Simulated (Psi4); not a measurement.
# CH2N2 (methanediimine) at PBE/6-311++G(2d,2p) (sweep point 8)

Aim: the vertical ionisation energy of CH2N2 (methanediimine) at PBE/6-311++G(2d,2p) (sweep point 8), from 2 runs. 

The calculation is run with Psi4 1.11.

## 1. The molecule

CH2N2: 5 atoms, total charge 0, spin state singlet. As SMILES, `N=C=N`. The shape is that of a PBE0-D4/def2-TZVP optimisation.

Bond lengths: N1–C2 1.217 Å, C2–N3 1.217 Å, N1–H4 1.010 Å, N3–H5 1.010 Å. Angles: N1–C2–N3 171.2°, C2–N1–H4 119.5°, C2–N3–H5 119.5°.

## 2. The energy at PBE/6-311++G(2d,2p) (sweep point 8)

The input, job.dat:

```
memory 1600 MB

molecule system {
  0 1
  N     -2.31115395    -0.37246502    -0.06612152
  C     -0.01528788    -0.26384356    -0.14297668
  N      2.26260688    -0.46464586    -0.38733716
  H     -3.34092240     1.17644900    -0.49537281
  H      3.40477625    -0.07547566     1.09180817
  units au
  symmetry c1
}

set globals {
  basis                6-311++G(2d,2p)
  puream               true
  scf_type             pk
  dft_radial_points    99
  dft_spherical_points 590
}

e = energy('pbe')
print_variables()
```

Launch:

```console
$ psi4 -i job.dat -o job.out -n 1
```

job.out:

```text
[...]
  Running in c1 symmetry.
[...]
  Nuclear repulsion =   60.379960346699470
[...]
  Multiplicity = 1
[...]
  Nalpha       = 11
  Nbeta        = 11
[...]
    Number of basis functions: 101
[...]
   @RKS iter   1:  -148.26980821200181   -8.47543e-02   9.68424e-03 DIIS/ADIIS
[...]
   @RKS iter   9:  -148.66671203730348   -2.88449e-07   7.43091e-07 DIIS
[...]
    Orbital Energies [Eh]
    ---------------------
    Doubly Occupied:
       1A    -13.993911     2A    -13.993899     3A     -9.975364
       4A     -0.888019     5A     -0.828941     6A     -0.545988
       7A     -0.504144     8A     -0.374104     9A     -0.366555
      10A     -0.257385    11A     -0.256639
[...]
  @RKS Final Energy:  -148.66671203730348
   => Energetics <=
    Nuclear Repulsion Energy =             60.3799603466994697
    One-Electron Energy =                -319.9708399753523622
    Two-Electron Energy =                 130.7160649243411967
    DFT Exchange-Correlation Energy =     -19.7918973329917947
    Empirical Dispersion Energy =           0.0000000000000000
    VV10 Nonlocal Energy =                  0.0000000000000000
    Total Energy =                       -148.6667120373034834
[...]
 Multipole Moments:
 ------------------------------------------------------------------------------------
     Multipole            Electronic (a.u.)      Nuclear  (a.u.)        Total (a.u.)
 ------------------------------------------------------------------------------------
 L = 1.  Multiply by 2.5417464519 to convert [e a0] to [Debye]
 Dipole X            :         -0.0117520            0.0505563            0.0388043
 Dipole Y            :         -0.2012547            0.8717852            0.6705305
 Dipole Z            :         -0.1090841            0.4722775            0.3631934
 Magnitude           :                                                    0.7635616
[...]
```

Run time: 16 s. Hardware: 1 thread of Intel Xeon at 2.70GHz, shared host; peak memory 0.66 GiB.

## 3. The doublet cation

The input, calc.dat:

```
memory 1.6 GB

molecule molecule1 {
  1 2
  N     -2.31115395    -0.37246502    -0.06612152
  C     -0.01528788    -0.26384356    -0.14297668
  N      2.26260688    -0.46464586    -0.38733716
  H     -3.34092240     1.17644900    -0.49537281
  H      3.40477625    -0.07547566     1.09180817
  units au
  symmetry c1
}

set basis 6-311++G(2d,2p)
set reference uks
set puream true
set scf_type pk
set dft_radial_points 99
set dft_spherical_points 590
set maxiter 100

E, wfn = energy("pbe", return_wfn=True)
print_variables()
```

Launch:

```console
$ psi4 -i calc.dat -o calc.out -n 1
```

calc.out:

```text
[...]
  Running in c1 symmetry.
[...]
  Nuclear repulsion =   60.379960346699470
[...]
  Multiplicity = 2
[...]
  Nalpha       = 11
  Nbeta        = 10
[...]
    Number of basis functions: 101
[...]
   @UKS iter   1:  -148.10082588249259    8.42280e-02   6.44064e-03 ADIIS/DIIS
[...]
   @UKS iter  15:  -148.26720895950226   -4.02329e-07   9.07349e-07 DIIS
[...]
   @S^2 Observed:                7.632587413E-01
[...]
    Orbital Energies [Eh]
    ---------------------
    Alpha Occupied:
       1A    -14.344718     2A    -14.344660     3A    -10.292183
       4A     -1.213089     5A     -1.158722     6A     -0.853652
       7A     -0.814925     8A     -0.698392     9A     -0.679616
      10A     -0.607236    11A     -0.566928
    Alpha Virtual:
      12A     -0.322748    13A     -0.307870    14A     -0.233794
      15A     -0.175276    16A     -0.122742    17A     -0.119436
      18A     -0.102563    19A     -0.070527    20A     -0.061856
      21A     -0.060180    22A     -0.033026    23A     -0.024973
      24A     -0.003749    25A     -0.000721    26A      0.027523
[...]
  @UKS Final Energy:  -148.26720895950226
   => Energetics <=
    Nuclear Repulsion Energy =             60.3799603466994697
    One-Electron Energy =                -312.9635371575963063
    Two-Electron Energy =                 123.7743893307179661
    DFT Exchange-Correlation Energy =     -19.4580214793233885
    Empirical Dispersion Energy =           0.0000000000000000
    VV10 Nonlocal Energy =                  0.0000000000000000
    Total Energy =                       -148.2672089595022555
[...]
 Multipole Moments:
 ------------------------------------------------------------------------------------
     Multipole            Electronic (a.u.)      Nuclear  (a.u.)        Total (a.u.)
 ------------------------------------------------------------------------------------
 L = 1.  Multiply by 2.5417464519 to convert [e a0] to [Debye]
 Dipole X            :         -0.0115470            0.0505563            0.0390092
 Dipole Y            :         -0.1315913            0.8717852            0.7401939
 Dipole Z            :         -0.0667931            0.4722775            0.4054844
 Magnitude           :                                                    0.8448824
[...]
```

It took 31 s on 1 thread of Intel Xeon at 2.70GHz, shared host; peak memory 0.66 GiB.

## 4. What came out

Level: PBE/6-311++G(2d,2p) (sweep point 8).

| quantity | value |
| --- | --- |
| singlet CH2N2: total energy | -148.66671 Eh |
| singlet CH2N2: dipole moment | 1.94 D |
| singlet CH2N2: HOMO energy | -6.98 eV |
| singlet CH2N2: LUMO energy | -0.76 eV |
| singlet CH2N2: HOMO–LUMO gap | 6.22 eV |
| doublet cation: total energy | -148.26721 Eh |
| doublet cation: HOMO energy (highest over α and β) | -15.05 eV |
| doublet cation: LUMO energy (lowest over α and β) | -14.75 eV |
| doublet cation: ⟨S²⟩ | 0.763 |
| vertical ionisation energy (to the doublet cation) | 10.871 eV |

The vertical ionisation energy comes to 10.87 eV (251 kcal/mol). The negative HOMO energy of the first species, 6.98 eV, lies 3.89 eV below that difference.
